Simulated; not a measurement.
# Nudged elastic band run: AlH$_{3}$O$_{2}$

input.yaml

```yaml
crystal:
  periodic: [false, false, false]
  atoms:
    - { symbol: O, position_ang: [-1.293141, -0.310542, -0.776624] }
    - { symbol: Al, position_ang: [0.266738, 0.304088, -0.415023] }
    - { symbol: O, position_ang: [1.12201, 0.064289, 1.052246] }
    - { symbol: H, position_ang: [-1.859595, -0.847315, -0.203086] }
    - { symbol: H, position_ang: [0.977046, 1.164804, -1.52962] }
    - { symbol: H, position_ang: [0.829042, -0.439223, 1.825908] }
basis:
  gaussian: { orbitals: def2-SVP }
hamiltonian:
  xc: pbe
  dispersion: d4
neb:
  order_check: false
  images: 9
  f_tol: 0.03
  max_iterations: 60
  initial_path: linear
  final_atoms:
    - { symbol: O, position_ang: [-1.01013252, -0.57506939, -0.06506473] }
    - { symbol: Al, position_ang: [-0.71687307, 1.0994, -0.65163918] }
    - { symbol: O, position_ang: [1.0981305, 0.51223266, 0.41073517] }
    - { symbol: H, position_ang: [-1.83961255, -1.07862164, -0.10980495] }
    - { symbol: H, position_ang: [1.88775572, 0.34463993, -0.1415892] }
    - { symbol: H, position_ang: [0.62283191, -0.36648056, 0.5111639] }
```

Command:

```bash
$ dft run input.yaml --threads 1 --pin off --max-ram 2048MiB --backend cpu --events-out ev --progress --plain --runs-dir out
```

Output, in part (warnings, iteration lines, the closing report on the highest movable image, with atoms numbered from 0):

```
NEB end point (image 0): max|allowed force component| = 2.462e-3 eV/Å (the criterion of neb.relax_end_points is 1.000e-2)
NEB end point (image 10): max|allowed force component| = 1.633e-2 eV/Å (the criterion of neb.relax_end_points is 1.000e-2)
NEB iter   1: max|band force component| = 9.583e0 eV/Å  barrier→ = 4.2986 eV  barrier← = 2.9848 eV  Δτ_max = 0.2000 Å  (275 SCF iters)
NEB iter   2: max|band force component| = 4.200e0 eV/Å  barrier→ = 3.0909 eV  barrier← = 1.7771 eV  Δτ_max = 0.2000 Å  (287 SCF iters)
NEB iter   3: max|band force component| = 3.063e0 eV/Å  barrier→ = 2.7328 eV  barrier← = 1.4190 eV  Δτ_max = 0.1506 Å  (276 SCF iters)
NEB iter   4: max|band force component| = 9.831e-1 eV/Å  barrier→ = 2.5996 eV  barrier← = 1.2858 eV  CI = image 6  Δτ_max = 0.1797 Å  (258 SCF iters)
NEB iter   5: max|band force component| = 6.335e-1 eV/Å  barrier→ = 2.6853 eV  barrier← = 1.3715 eV  CI = image 6  Δτ_max = 0.1045 Å  (260 SCF iters)
NEB iter   6: max|band force component| = 3.641e-1 eV/Å  barrier→ = 2.6643 eV  barrier← = 1.3505 eV  CI = image 6  Δτ_max = 0.1379 Å  (247 SCF iters)
NEB iter   7: max|band force component| = 3.603e-1 eV/Å  barrier→ = 2.6465 eV  barrier← = 1.3327 eV  CI = image 6  Δτ_max = 0.1125 Å  (252 SCF iters)
NEB iter   8: max|band force component| = 3.592e-1 eV/Å  barrier→ = 2.6358 eV  barrier← = 1.3220 eV  CI = image 6  Δτ_max = 0.1530 Å  (247 SCF iters)
NEB iter   9: max|band force component| = 2.194e-1 eV/Å  barrier→ = 2.6263 eV  barrier← = 1.3125 eV  CI = image 6  Δτ_max = 0.1915 Å  (247 SCF iters)
NEB iter  10: max|band force component| = 5.022e-1 eV/Å  barrier→ = 2.6152 eV  barrier← = 1.3014 eV  CI = image 6  Δτ_max = 0.0967 Å  (253 SCF iters)
NEB iter  11: max|band force component| = 2.543e-1 eV/Å  barrier→ = 2.6008 eV  barrier← = 1.2870 eV  CI = image 6  Δτ_max = 0.1958 Å  (237 SCF iters)
NEB iter  12: max|band force component| = 3.540e-1 eV/Å  barrier→ = 2.5870 eV  barrier← = 1.2732 eV  CI = image 6  Δτ_max = 0.0960 Å  (253 SCF iters)
NEB iter  13: max|band force component| = 2.420e-1 eV/Å  barrier→ = 2.5798 eV  barrier← = 1.2660 eV  CI = image 6  Δτ_max = 0.0643 Å  (251 SCF iters)
NEB iter  14: max|band force component| = 1.987e-1 eV/Å  barrier→ = 2.5778 eV  barrier← = 1.2640 eV  CI = image 6  Δτ_max = 0.0942 Å  (246 SCF iters)
NEB iter  15: max|band force component| = 1.431e-1 eV/Å  barrier→ = 2.5774 eV  barrier← = 1.2636 eV  CI = image 6  Δτ_max = 0.0718 Å  (251 SCF iters)
NEB iter  16: max|band force component| = 9.965e-2 eV/Å  barrier→ = 2.5772 eV  barrier← = 1.2634 eV  CI = image 6  Δτ_max = 0.0264 Å  (231 SCF iters)
NEB iter  17: max|band force component| = 4.967e-2 eV/Å  barrier→ = 2.5771 eV  barrier← = 1.2633 eV  CI = image 6  Δτ_max = 0.0166 Å  (241 SCF iters)
NEB iter  18: max|band force component| = 2.254e-2 eV/Å  barrier→ = 2.5770 eV  barrier← = 1.2632 eV  CI = image 6  Δτ_max = 0.0000 Å  (461 SCF iters)
Total energy: -10726.41127415 eV, -394.1883437021 hartree
Atom 0 at    -1.236523    -0.958043     0.520793 Å, force    -0.002695     0.002498    -0.005148 eV/Å
Atom 1 at    -0.552746     0.358035    -0.368425 Å, force    -0.001424    -0.001086     0.001317 eV/Å
Atom 2 at     1.180486     0.726539     0.188534 Å, force     0.000627     0.004004     0.001791 eV/Å
Atom 3 at    -2.114253    -1.334664     0.346060 Å, force     0.002399    -0.002166     0.003590 eV/Å
Atom 4 at     0.849567     1.046758    -1.116995 Å, force     0.001987    -0.000681    -0.000296 eV/Å
Atom 5 at     1.915569     0.097476     0.383833 Å, force    -0.000893    -0.002569    -0.001254 eV/Å
Dipole moment:     0.023572    -0.258922    -0.008236 e Å
```

The forces met the threshold. The profile has 2 maxima (images 1, 6) with wells between them (image 2): this band takes more than one step, which may be the mechanism or a detour left from its start path. A structure lower than the first end lies on the path between it and the top, so the climb from that side starts below the end, which may itself be a saddle point or a shallow side well. Another band between the same ends (9 images) ends at a top of the same energy, where a vibrational analysis finds 1 clearly imaginary mode. The orbitals stay closed-shell, which can raise the energy where a bond breaks towards radicals; this wasn't checked here.

Final band (atoms are numbered from 1 in the order of the input):

```tsv
image	path coordinate (Å)	energy (eV)	Al2–H5 (Å)	O3–H5 (Å)
0	0.00	0.00	1.58	2.81
1	0.62	0.09	1.58	2.88
2	1.25	-0.01	1.58	2.92
3	1.87	0.20	1.58	2.86
4	2.50	0.31	1.58	2.57
5	3.12	1.42	1.59	2.04
6	3.75	2.58	1.73	1.38
7	4.30	1.71	2.18	1.00
8	4.86	1.48	2.58	0.98
9	5.41	1.38	2.72	0.98
10	5.97	1.31	2.76	0.98
```

Run time: 3.2 min on 1 CPU thread of a shared host.
